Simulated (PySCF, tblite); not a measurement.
**C2H6NO+, an ion with solvent molecules as drawn: NMR shifts, interaction energy, spin-spin couplings and electronic excitations**

Aim: the NMR shifts, interaction energy, spin-spin couplings and electronic excitations of `[OH3+]` with `CC#N`.

Programs: tblite 0.8.0 and PySCF 2.14.0. All values are calculated, for the isolated system unless a continuum is named. Atoms count from 0, parts from 1.

### Step 1. Starting point

10 atoms, charge 1, multiplicity 1; geometry: rigid parts in contact. Parts: 1 = atoms 0–3, `[OH3+]`, charge 1; 2 = atoms 4–9, `CC#N`, charge 0.

### Step 2. Search for minima with GFN2-xTB

Job settings and geometry (Å):

```
{"job": {"kind": "dock", "xc": "GFN2-xTB", "basis": "xTB"}, "charge": 1, "multiplicity": 1, "parts": [{"atoms": "0-3", "charge": 1, "multiplicity": 1}, {"atoms": "4-9", "charge": 0, "multiplicity": 1}]}
O      0.005611     0.000386     0.212870
H     -0.484519    -0.808542    -0.057228
H     -0.460693     0.822326    -0.060193
H      0.939601    -0.014170    -0.095448
C      0.375202    -2.258989    -4.221102
C     -0.053233    -1.569066    -3.035966
N     -0.393891    -1.020416    -2.093380
H     -0.454091    -2.838652    -4.624748
H      0.706387    -1.534904    -4.964494
H      1.198876    -2.928131    -3.975269
```

With the program's defaults for keys left out, this is: GFN2-xTB search for minima from random contacts, gas phase.

On the command line:

```console
$ OMP_NUM_THREADS=1 python cluster_run.py task.json out
```

This one command runs all jobs of the session in turn.

Log:

```text
step      E/eV     max force
  0    -375.95453    1.320
  1    -375.94706    3.087
  2    -375.99309    0.653
  3    -376.01137    0.617
  4    -376.04197    0.857
  5    -376.05854    0.610
  6    -376.08430    0.561
  7    -376.12704    1.336
  8    -376.18939    2.586
  9    -376.25794    3.564
 10    -376.37228    2.152
 11    -376.47126    1.467
 12    -376.55341    1.924
 13    -376.64788    1.676
 14    -376.68668    1.033
 15    -376.69615    2.828
 16    -376.74792    0.855
 17    -376.76549    0.411
 18    -376.79469    0.677
 19    -376.81291    0.730
 20    -376.82323    0.358
 21    -376.82970    0.249
 22    -376.83880    0.435
 23    -376.84610    0.499
 24    -376.85065    0.338
 25    -376.85357    0.160
 26    -376.85655    0.414
 27    -376.86012    0.539
 28    -376.86370    0.404
 29    -376.86625    0.167
 30    -376.86866    0.230
 31    -376.87147    0.455
 32    -376.87404    0.517
 33    -376.87635    0.469
 34    -376.87862    0.193
 35    -376.88152    0.234
 36    -376.88419    0.402
 37    -376.88875    0.422
 38    -376.89174    0.436
 39    -376.89445    0.332
 40    -376.89841    0.181
 41    -376.90216    0.336
 42    -376.90613    0.468
 43    -376.91114    0.452
 44    -376.91489    0.195
 45    -376.91707    0.118
 46    -376.91859    0.206
 47    -376.91954    0.108
 48    -376.92034    0.132
 49    -376.92109    0.059
 50    -376.92143    0.054
 51    -376.92173    0.081
 52    -376.92215    0.112
 53    -376.92253    0.086
 54    -376.92277    0.034
 55    -376.92289    0.028
 56    -376.92294    0.029
 57    -376.92299    0.024
 58    -376.92302    0.015

distinct minima (kcal/mol above the one taken): 0.00
binding energy -47.046 kcal/mol
```

Step by step:

```tsv
step	energy from step 0 (eV)	largest force (eV/Å)
0	0.0000	1.3198
2	-0.0386	0.6529
4	-0.0874	0.8568
6	-0.1298	0.5613
8	-0.2349	2.5863
10	-0.4178	2.1523
12	-0.5989	1.9233
14	-0.7322	1.0325
16	-0.7934	0.8553
18	-0.8402	0.6768
20	-0.8687	0.3574
22	-0.8843	0.4353
24	-0.8961	0.3377
26	-0.9020	0.4138
28	-0.9092	0.4041
30	-0.9141	0.2296
32	-0.9195	0.5176
34	-0.9241	0.1932
36	-0.9297	0.4021
38	-0.9372	0.4360
40	-0.9439	0.1814
42	-0.9516	0.4688
44	-0.9604	0.1952
46	-0.9641	0.2063
48	-0.9658	0.1321
50	-0.9669	0.0544
52	-0.9676	0.1117
54	-0.9682	0.0339
56	-0.9684	0.0290
58	-0.9685	0.0150
```

Close pairs (by a distance rule), those that changed most:

```tsv
bond	before (Å)	after (Å)	change (Å)
H1–N6	2.049	1.091	-0.958
O0–H1	0.984	1.424	+0.440
C4–C5	1.437	1.399	-0.038
O0–H3	0.984	0.963	-0.021
O0–H2	0.984	0.963	-0.021
C5–N6	1.143	1.147	+0.005
C4–H9	1.089	1.093	+0.003
C4–H7	1.089	1.093	+0.003
```

Bonds of the start that broke: O0–H1.

Bonds that formed: H1–N6.

Contacts between the parts in the structure taken on (a selection, picked against the atoms' radii; other short pairs can be missing):

```tsv
atoms	distance (Å)	kind (by distance and angle)	angle (°)
H1···N6	1.09	bonding distance	–
```

### Step 3. Relaxing the molecule at PBE0-D3(BJ)/def2-SVPD

Job settings and geometry (Å):

```
{"job": {"xc": "PBE0", "basis": "def2-SVPD", "d3": "d3bj", "grid": 2, "kind": "geom", "shake": 0.01}, "charge": 1, "multiplicity": 1, "parts": [{"atoms": "0-3", "charge": 1, "multiplicity": 1}, {"atoms": "4-9", "charge": 0, "multiplicity": 1}]}
O     -0.097540     0.003088     0.207788
H      0.022982    -0.574015    -1.082448
H     -0.728821     0.782083     0.280178
H      0.710560     0.202858     0.714640
C      0.276621    -2.339586    -4.259940
C      0.186544    -1.634098    -3.040787
N      0.131239    -1.066865    -2.047301
H     -0.659965    -2.811843    -4.472814
H      0.523551    -1.638644    -5.041698
H      1.055631    -3.098719    -4.171102
```

Log:

```text
step   0  E = -209.14861738  max force = 0.027616
step   1  E = -209.15238603  max force = 0.013737
step   2  E = -209.15238024  max force = 0.008781
step   3  E = -209.15272443  max force = 0.003132
step   4  E = -209.15275198  max force = 0.002211
step   5  E = -209.15277237  max force = 0.003575
step   6  E = -209.15280541  max force = 0.001048
step   7  E = -209.15282376  max force = 0.000989
step   8  E = -209.15286038  max force = 0.001092
step   9  E = -209.15289016  max force = 0.001069
step  10  E = -209.15291202  max force = 0.000886
step  11  E = -209.15292213  max force = 0.000413
optimisation converged
```

It took 73 s on 1 thread of Arm Neoverse V1, shared host; peak memory 0.56 GiB.

Along the way:

```tsv
step	energy from step 0 (eV)	largest force component (eV/Å)
0	0.0000	1.4201
1	-0.1026	0.7064
2	-0.1024	0.4515
3	-0.1118	0.1611
4	-0.1125	0.1137
5	-0.1131	0.1838
6	-0.1140	0.0539
7	-0.1145	0.0509
8	-0.1155	0.0562
9	-0.1163	0.0550
10	-0.1169	0.0456
11	-0.1171	0.0212
```

Distances of close pairs at the start and the end, largest changes first:

```tsv
bond	before (Å)	after (Å)	change (Å)
O0–H2	1.005	0.964	-0.042
H1–N6	1.089	1.122	+0.034
C4–H7	1.070	1.100	+0.030
C4–C5	1.411	1.437	+0.025
C4–H8	1.079	1.100	+0.022
O0–H3	0.975	0.964	-0.011
C4–H9	1.091	1.100	+0.009
C5–N6	1.145	1.147	+0.001
```

The end geometry stands in the next job.

```tsv
at the end point	value
rotational constants (GHz, main isotopes)	112.0, 2.082, 2.071
```

Contacts at the end point (a selection, picked against the atoms' radii; other short pairs can be missing):

```tsv
atoms	distance (Å)	kind (by distance and angle)	angle (°)
H1···N6	1.12	bonding distance	–
```

Against the parts relaxed at this level the binding energy is -51.88 kcal/mol, without counterpoise. A hydrogen has moved between the parts, so this holds the energy of that transfer.

### Step 4. Shielding tensors: PBE0/pcSseg-2

Job settings and geometry (Å):

```
{"job": {"kind": "nmr", "xc": "PBE0", "basis": "pcSseg-2"}, "charge": 1, "multiplicity": 1, "parts": [{"atoms": "0-3", "charge": 1, "multiplicity": 1}, {"atoms": "4-9", "charge": 0, "multiplicity": 1}]}
O     -0.023635     0.172604     0.097818
H      0.067269    -0.533417    -1.077497
H     -0.833848     0.548020     0.460047
H      0.717320     0.393075     0.673246
C      0.281383    -2.397451    -4.273108
C      0.198839    -1.679747    -3.031203
N      0.137175    -1.108651    -2.038761
H     -0.686892    -2.875920    -4.482677
H      0.529722    -1.695483    -5.083066
H      1.064455    -3.166511    -4.196927
```

With the program's defaults for keys left out, this is: GIAO PBE0/pcSseg-2 NMR shielding, non-relativistic, gas phase.

Log:

```text
coarse grid: 8040 points
cycle   1  E = -209.3170497120  dE =  5.915e-01  |g| = 5.916e-01  |ddm| = 1.993e+00
cycle   2  E = -209.2482398607  dE =  6.881e-02  |g| = 8.454e-01  |ddm| = 5.509e-01
cycle   3  E = -209.3725469900  dE = -1.243e-01  |g| = 1.460e-01  |ddm| = 3.950e-01
cycle   4  E = -209.3760971814  dE = -3.550e-03  |g| = 7.312e-02  |ddm| = 8.883e-02
cycle   5  E = -209.3771347095  dE = -1.038e-03  |g| = 7.088e-03  |ddm| = 3.065e-02
cycle   6  E = -209.3771440047  dE = -9.295e-06  |g| = 2.630e-03  |ddm| = 5.829e-03
final grid: 76848 points
cycle   7  E = -209.3758242558  dE = -7.785e-05  |g| = 3.374e-03  |ddm| = 2.937e-02
cycle   8  E = -209.3758239869  dE =  2.688e-07  |g| = 3.534e-03  |ddm| = 4.712e-03
cycle   9  E = -209.3758265561  dE = -2.569e-06  |g| = 1.439e-03  |ddm| = 2.602e-03
cycle  10  E = -209.3758269662  dE = -4.101e-07  |g| = 3.044e-04  |ddm| = 7.198e-04
cycle  11  E = -209.3758269829  dE = -1.668e-08  |g| = 1.093e-04  |ddm| = 1.643e-04
cycle  12  E = -209.3758269849  dE = -1.956e-09  |g| = 1.727e-05  |ddm| = 4.743e-05
cycle  13  E = -209.3758269849  dE = -4.729e-11  |g| = 2.645e-06  |ddm| = 6.814e-06
converged SCF energy = -209.3758269849

GIAO shielding tensors (ppm)
atom      isotropic    diamagn.    paramagn.     s11        s22        s33       span
  0 O      298.123     388.622     -90.499    265.879    301.098    327.391     61.512
  1 H       14.406      17.760      -3.354     -0.933     -0.429     44.579     45.512
  2 H       27.650      29.456      -1.806     20.138     21.811     41.001     20.863
  3 H       27.645      29.481      -1.837     20.132     21.790     41.012     20.880
  4 C      185.258     241.426     -56.168    175.345    175.452    204.978     29.633
  5 C       64.911     268.890    -203.979    -46.997    -44.925    286.655    333.652
  6 N       72.901     341.496    -268.595    -49.870    -49.550    318.121    367.991
  7 H       28.458      24.806       3.651     23.719     25.936     35.719     12.000
  8 H       28.452      24.638       3.815     23.703     25.950     35.704     12.001
  9 H       28.451      24.841       3.610     23.706     25.936     35.712     12.006

== part 1 alone, relaxed ==
coarse grid: 2952 points
cycle   1  E = -76.6452781414  dE =  3.647e-01  |g| = 3.393e-01  |ddm| = 1.062e+00
cycle   2  E = -76.6472022955  dE = -1.924e-03  |g| = 3.288e-01  |ddm| = 2.385e-01
cycle   3  E = -76.6637695479  dE = -1.657e-02  |g| = 5.466e-02  |ddm| = 1.256e-01
cycle   4  E = -76.6642401439  dE = -4.706e-04  |g| = 5.255e-03  |ddm| = 1.795e-02
cycle   5  E = -76.6642435031  dE = -3.359e-06  |g| = 2.518e-04  |ddm| = 2.256e-03
final grid: 27328 points
cycle   6  E = -76.6578722841  dE = -3.956e-05  |g| = 1.267e-03  |ddm| = 9.668e-03
cycle   7  E = -76.6578723749  dE = -9.085e-08  |g| = 7.837e-04  |ddm| = 7.373e-04
cycle   8  E = -76.6578724458  dE = -7.085e-08  |g| = 3.699e-04  |ddm| = 3.330e-04
cycle   9  E = -76.6578724670  dE = -2.127e-08  |g| = 3.261e-05  |ddm| = 1.198e-04
cycle  10  E = -76.6578724672  dE = -1.600e-10  |g| = 2.305e-06  |ddm| = 2.043e-05
converged SCF energy = -76.6578724672

GIAO shielding tensors (ppm)
atom      isotropic    diamagn.    paramagn.     s11        s22        s33       span
  0 O      304.786     381.118     -76.332    272.630    320.862    320.866     48.236
  1 H       23.873      24.692      -0.819     16.596     17.172     37.850     21.254
  2 H       23.873      24.692      -0.819     16.596     17.172     37.850     21.254
  3 H       23.873      24.692      -0.819     16.596     17.172     37.850     21.254

== part 2 alone, relaxed ==
coarse grid: 5096 points
cycle   1  E = -132.5955361044  dE =  2.182e-01  |g| = 4.107e-01  |ddm| = 1.630e+00
cycle   2  E = -132.4547834067  dE =  1.408e-01  |g| = 9.025e-01  |ddm| = 8.786e-01
cycle   3  E = -132.6365081625  dE = -1.817e-01  |g| = 7.900e-02  |ddm| = 5.970e-01
cycle   4  E = -132.6379100162  dE = -1.402e-03  |g| = 2.575e-02  |ddm| = 7.030e-02
cycle   5  E = -132.6380650585  dE = -1.550e-04  |g| = 3.464e-03  |ddm| = 1.597e-02
cycle   6  E = -132.6380676236  dE = -2.565e-06  |g| = 1.106e-03  |ddm| = 3.383e-03
final grid: 49528 points
cycle   7  E = -132.6412920335  dE = -3.707e-05  |g| = 4.639e-03  |ddm| = 2.443e-02
cycle   8  E = -132.6412920631  dE = -2.963e-08  |g| = 4.666e-03  |ddm| = 5.846e-03
cycle   9  E = -132.6412971665  dE = -5.103e-06  |g| = 7.714e-04  |ddm| = 2.710e-03
cycle  10  E = -132.6412972751  dE = -1.086e-07  |g| = 3.180e-04  |ddm| = 5.814e-04
cycle  11  E = -132.6412972951  dE = -2.006e-08  |g| = 6.526e-05  |ddm| = 1.760e-04
cycle  12  E = -132.6412972962  dE = -1.034e-09  |g| = 6.016e-06  |ddm| = 5.572e-05
cycle  13  E = -132.6412972962  dE = -6.537e-12  |g| = 6.023e-07  |ddm| = 3.914e-06
converged SCF energy = -132.6412972962

GIAO shielding tensors (ppm)
atom      isotropic    diamagn.    paramagn.     s11        s22        s33       span
  0 C      183.438     243.797     -60.358    176.135    176.135    198.045     21.910
  1 C       60.875     263.139    -202.264    -54.373    -54.372    291.371    345.743
  2 N      -38.160     333.463    -371.623   -212.313   -212.313    310.145    522.458
  3 H       29.526      28.671       0.856     25.077     27.526     35.976     10.898
  4 H       29.526      28.663       0.864     25.077     27.526     35.976     10.898
  5 H       29.526      28.662       0.864     25.077     27.526     35.976     10.898
```

It took 28 s on 1 thread of Arm Neoverse V1, shared host; peak memory 0.79 GiB.

No reference compound was run at this level, so shieldings alone are listed. Each atom is listed at this fixed geometry, with no averaging over motion; a spectrum would average atoms that exchange fast.

```tsv
atoms	σ (ppm)
C5	64.9
C4	185.3
H1	14.41
H3	27.64
H2	27.65
H9	28.45
H8	28.45
H7	28.46
O0	298.1
N6	72.9
```

The run also stored atomic charges by several schemes (e):

```tsv
atoms	Mulliken	IAO	Hirshfeld	ESP fit
O0	-0.40	-0.64	-0.17	-1.18
C4	-0.03	-0.48	-0.04	-0.61
C5	0.35	0.37	0.26	0.66
N6	-0.20	-0.16	-0.03	-0.63
```

Mayer bond orders: C4–C5 1.02, C5–N6 2.89.

### Step 5. Interaction energy: wB97M-D3(BJ)/def2-TZVPD

Settings changed since step 4:

```diff
@@ -1,2 +1,2 @@
-{"job": {"kind": "nmr", "xc": "PBE0", "basis": "pcSseg-2"}, "charge": 1, "multiplicity": 1, "parts": [{"atoms": "0-3", "charge": 1, "multiplicity": 1}, {"atoms": "4-9", "charge": 0, "multiplicity": 1}]}
+{"job": {"kind": "inter", "xc": "wB97M-D3(BJ)", "basis": "def2-TZVPD", "pairs": false}, "charge": 1, "multiplicity": 1, "parts": [{"atoms": "0-3", "charge": 1, "multiplicity": 1}, {"atoms": "4-9", "charge": 0, "multiplicity": 1}]}
 O     -0.023635     0.172604     0.097818
```

With the program's defaults for keys left out, this is: wB97M-D3(BJ)/def2-TZVPD interaction energy, counterpoise and uncorrected, gas phase.

Log:

```text
part 1, own basis, geometry of the cluster
coarse grid: 12600 points
cycle   1  E = -76.6556783478  dE =  2.025e-01  |g| = 3.068e-01  |ddm| = 9.991e-01
cycle   2  E = -76.6678361153  dE = -1.216e-02  |g| = 2.408e-01  |ddm| = 2.460e-01
cycle   3  E = -76.6765357698  dE = -8.700e-03  |g| = 4.775e-02  |ddm| = 9.433e-02
cycle   4  E = -76.6769702246  dE = -4.345e-04  |g| = 3.509e-03  |ddm| = 2.495e-02
cycle   5  E = -76.6769740930  dE = -3.868e-06  |g| = 5.643e-04  |ddm| = 2.659e-03
final grid: 27328 points
cycle   6  E = -76.6769517423  dE = -1.138e-07  |g| = 2.391e-04  |ddm| = 5.369e-04
cycle   7  E = -76.6769517510  dE = -8.701e-09  |g| = 2.256e-04  |ddm| = 1.970e-04
cycle   8  E = -76.6769517589  dE = -7.838e-09  |g| = 2.788e-05  |ddm| = 8.144e-05
cycle   9  E = -76.6769517593  dE = -4.173e-10  |g| = 7.652e-06  |ddm| = 2.942e-05
converged SCF energy = -76.6769517593

part 2, own basis, geometry of the cluster
coarse grid: 22896 points
cycle   1  E = -132.7761638597  dE =  3.217e-01  |g| = 4.854e-01  |ddm| = 1.988e+00
cycle   2  E = -132.7199524598  dE =  5.621e-02  |g| = 7.691e-01  |ddm| = 1.286e+00
cycle   3  E = -132.8398804261  dE = -1.199e-01  |g| = 3.768e-02  |ddm| = 5.689e-01
cycle   4  E = -132.8402743273  dE = -3.939e-04  |g| = 1.024e-02  |ddm| = 8.721e-02
cycle   5  E = -132.8403055582  dE = -3.123e-05  |g| = 2.828e-03  |ddm| = 2.363e-02
cycle   6  E = -132.8403086019  dE = -3.044e-06  |g| = 6.817e-04  |ddm| = 9.500e-03
final grid: 49528 points
cycle   7  E = -132.8402959517  dE = -1.212e-07  |g| = 6.345e-04  |ddm| = 4.337e-03
cycle   8  E = -132.8402958755  dE =  7.623e-08  |g| = 9.519e-04  |ddm| = 8.524e-04
cycle   9  E = -132.8402960485  dE = -1.731e-07  |g| = 5.851e-05  |ddm| = 6.056e-04
cycle  10  E = -132.8402960496  dE = -1.084e-09  |g| = 3.060e-05  |ddm| = 1.320e-04
cycle  11  E = -132.8402960499  dE = -3.326e-10  |g| = 2.536e-06  |ddm| = 1.022e-04
converged SCF energy = -132.8402960499

part 1, own basis, relaxed alone
coarse grid: 12600 points
cycle   1  E = -76.7253363757  dE =  3.533e-01  |g| = 2.944e-01  |ddm| = 1.018e+00
cycle   2  E = -76.7440906299  dE = -1.875e-02  |g| = 1.151e-01  |ddm| = 2.025e-01
cycle   3  E = -76.7457147168  dE = -1.624e-03  |g| = 5.332e-02  |ddm| = 5.507e-02
cycle   4  E = -76.7461410283  dE = -4.263e-04  |g| = 8.055e-03  |ddm| = 2.337e-02
cycle   5  E = -76.7461518402  dE = -1.081e-05  |g| = 7.973e-04  |ddm| = 3.119e-03
cycle   6  E = -76.7461520161  dE = -1.759e-07  |g| = 6.010e-05  |ddm| = 8.219e-04
final grid: 27328 points
cycle   7  E = -76.7461528794  dE = -4.368e-09  |g| = 5.386e-05  |ddm| = 3.574e-04
cycle   8  E = -76.7461528796  dE = -1.927e-10  |g| = 4.991e-05  |ddm| = 6.091e-05
cycle   9  E = -76.7461528799  dE = -3.608e-10  |g| = 2.730e-06  |ddm| = 1.755e-05
converged SCF energy = -76.7461528799

part 2, own basis, relaxed alone
coarse grid: 22896 points
cycle   1  E = -132.7760185339  dE =  2.822e-01  |g| = 4.863e-01  |ddm| = 1.963e+00
cycle   2  E = -132.7151233272  dE =  6.090e-02  |g| = 7.838e-01  |ddm| = 1.243e+00
cycle   3  E = -132.8401644922  dE = -1.250e-01  |g| = 3.841e-02  |ddm| = 5.604e-01
cycle   4  E = -132.8405788754  dE = -4.144e-04  |g| = 9.221e-03  |ddm| = 8.793e-02
cycle   5  E = -132.8406065718  dE = -2.770e-05  |g| = 2.923e-03  |ddm| = 2.298e-02
cycle   6  E = -132.8406096582  dE = -3.086e-06  |g| = 7.170e-04  |ddm| = 8.854e-03
final grid: 49528 points
cycle   7  E = -132.8405934560  dE = -1.323e-07  |g| = 6.574e-04  |ddm| = 5.400e-03
cycle   8  E = -132.8405933726  dE =  8.331e-08  |g| = 9.920e-04  |ddm| = 9.342e-04
cycle   9  E = -132.8405935614  dE = -1.887e-07  |g| = 6.569e-05  |ddm| = 6.181e-04
cycle  10  E = -132.8405935627  dE = -1.318e-09  |g| = 3.348e-05  |ddm| = 1.336e-04
cycle  11  E = -132.8405935631  dE = -4.120e-10  |g| = 3.173e-06  |ddm| = 1.140e-04
converged SCF energy = -132.8405935631

cluster
final grid: 76848 points
cycle   1  E = -209.6262451387  dE = -1.417e-01  |g| = 3.744e-01  |ddm| = 1.948e+00
cycle   2  E = -209.6045129032  dE =  2.173e-02  |g| = 5.228e-01  |ddm| = 6.513e-01
cycle   3  E = -209.6585486566  dE = -5.404e-02  |g| = 3.126e-02  |ddm| = 2.879e-01
cycle   4  E = -209.6589133346  dE = -3.647e-04  |g| = 8.975e-03  |ddm| = 8.596e-02
cycle   5  E = -209.6589420179  dE = -2.868e-05  |g| = 2.339e-03  |ddm| = 2.692e-02
cycle   6  E = -209.6589435377  dE = -1.520e-06  |g| = 5.454e-04  |ddm| = 4.593e-03
cycle   7  E = -209.6589436282  dE = -9.046e-08  |g| = 2.338e-04  |ddm| = 9.622e-04
cycle   8  E = -209.6589436390  dE = -1.080e-08  |g| = 5.917e-05  |ddm| = 2.692e-04
cycle   9  E = -209.6589436399  dE = -9.267e-10  |g| = 1.637e-05  |ddm| = 9.075e-05
converged SCF energy = -209.6589436399

part 1 in the basis of the cluster
final grid: 76848 points
cycle   1  E = -76.6772417216  dE = -2.908e-04  |g| = 2.879e-03  |ddm| = 7.680e-01
cycle   2  E = -76.6772444052  dE = -2.684e-06  |g| = 3.714e-04  |ddm| = 9.293e-02
cycle   3  E = -76.6772444576  dE = -5.240e-08  |g| = 1.649e-04  |ddm| = 1.173e-02
cycle   4  E = -76.6772444617  dE = -4.107e-09  |g| = 4.231e-05  |ddm| = 2.007e-04
cycle   5  E = -76.6772444620  dE = -3.328e-10  |g| = 2.721e-06  |ddm| = 1.236e-04
converged SCF energy = -76.6772444620

part 2 in the basis of the cluster
final grid: 76848 points
cycle   1  E = -132.8404119040  dE = -1.164e-04  |g| = 1.896e-03  |ddm| = 8.983e-01
cycle   2  E = -132.8404144819  dE = -2.578e-06  |g| = 3.538e-04  |ddm| = 9.503e-02
cycle   3  E = -132.8404146080  dE = -1.261e-07  |g| = 7.781e-05  |ddm| = 1.418e-02
cycle   4  E = -132.8404146089  dE = -8.509e-10  |g| = 7.923e-05  |ddm| = 4.851e-04
cycle   5  E = -132.8404146101  dE = -1.286e-09  |g| = 8.031e-06  |ddm| = 1.810e-04
cycle   6  E = -132.8404146102  dE = -1.728e-11  |g| = 1.694e-06  |ddm| = 4.364e-05
converged SCF energy = -132.8404146102

Interaction energy (kcal/mol)
  counterpoise      -89.488
  uncorrected       -89.747
  dispersion part    -0.830
  deformation        43.453
  binding           -46.035

Decomposition of the uncorrected value (kcal/mol)
  electrostatic     -43.619
  Pauli              64.126
  orbital          -109.423
  dispersion         -0.830

Charge of each part in the cluster: 0.765 0.235
```

Wall time 57 s (1 thread of Arm Neoverse V1, shared host); peak memory 0.63 GiB.

Contacts at this geometry (a selection, picked against the atoms' radii; other short pairs can be missing):

```tsv
atoms	distance (Å)	kind (by distance and angle)	angle (°)
H1···N6	1.12	bonding distance	–
```

The decomposition goes in steps from the parts' own densities: electrostatics between them unchanged, then the rise on making their orbitals orthogonal (called Pauli here; it holds the exchange-correlation between the parts too, so it can be small or negative at long range), then orbital relaxation, then the dispersion term. Charges of the parts share the cluster's density out in proportion to the parts' own densities.

The SCF energies in the log hold no dispersion term; the tabulated energies do.

The parts:

```tsv
part	SMILES	deformation (kcal/mol)	HOMO alone (eV)	charge in the cluster (e)
1	[OH3+]	43.29	-23.29	0.765
2	CC#N	0.17	-11.87	0.235
```

At this geometry H1 has moved to N6 of another part (1.12 Å), so this energy is mostly that of cutting a chemical bond between strained fragments, not an intermolecular interaction.

[end of part 1 of 3]
